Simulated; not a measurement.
## 1,1-elimination

Start structure (AlH₂ClO, singlet), relaxed at PBE0-D4/def2-TZVP:

| atom | x (Å) | y (Å) | z (Å) |
| --- | --- | --- | --- |
| Al1 | 0.4441 | -0.1958 | -0.0527 |
| Cl2 | -0.3551 | -1.5543 | -1.4341 |
| H3 | 1.9627 | -0.2276 | 0.3174 |
| O4 | -0.5577 | 0.9474 | 0.6715 |
| H5 | -1.4940 | 1.0303 | 0.4979 |

The step: AlH₂ClO ([OH][AlH][Cl]) → AlHO ([OH][Al]) + HCl; bonds formed: Cl2–H3; bonds broken: Al1–Cl2, Al1–H3. Computed with an electronic-structure code (basis: def2-TZVPP and def2-QZVPP); correlated methods freeze the cores. Extrapolation: Hartree–Fock as exp(−7.88 √X), correlation as X^−2.97. Energies below are by CCSD(T) at an estimated basis limit (MP2 extrapolated from triple and quadruple zeta, plus CCSD(T) − MP2 in triple zeta).

(1) What are the electronic barrier and the energy of the step, from the start structure to the end structure? (To be estimated.)

T1 diagnostic: at most 0.018. The restricted Hartree–Fock reference is unstable towards an unrestricted one at one or more of these structures.

## Answers

(1) Computed: Barrier 3.177 eV; step energy 2.293 eV (uphill); reverse barrier, their difference, 0.884 eV. Barrier and step energy count from the start structure, the reverse barrier from the end structure.

The saddle point: One imaginary mode of 1007i cm⁻¹.
```csv
pair,start (Å),saddle (Å),end (Å)
Cl2–H3,3.19,1.65,1.30
Al1–Cl2,2.10,2.54,3.91
Al1–H3,1.56,1.70,2.61
```

Zero-point energy (harmonic, PBE0-D4): ZPE is 0.602 eV at the start and 0.495 eV at the saddle, so the barrier goes from 3.177 to 3.069 eV.

First-order rate constant out of the start structure at 698 K by transition-state theory, with harmonic vibrational free energies alone and no tunnelling: ΔA‡ = 3.021 eV, so k = (kB T/h) exp(−ΔA‡/kB T) ≈ 10^-9 s⁻¹ (an order of magnitude at best: rotation, the number of equivalent paths and anharmonicity are left out).

Labels in which every atom is bracketed show which atoms are joined, not bond orders.

For scale, one of the runs: CCSD(T)/def2-TZVPP, 143 basis functions, launched by `dft run in.yaml --threads 2 --pin off --events-out ev --progress --plain --max-ram 4352MiB`. Time: 8.5 s of wall clock on 2 CPU threads of an Arm Neoverse V2; the host was shared. Peak host memory: 0.77 GiB.
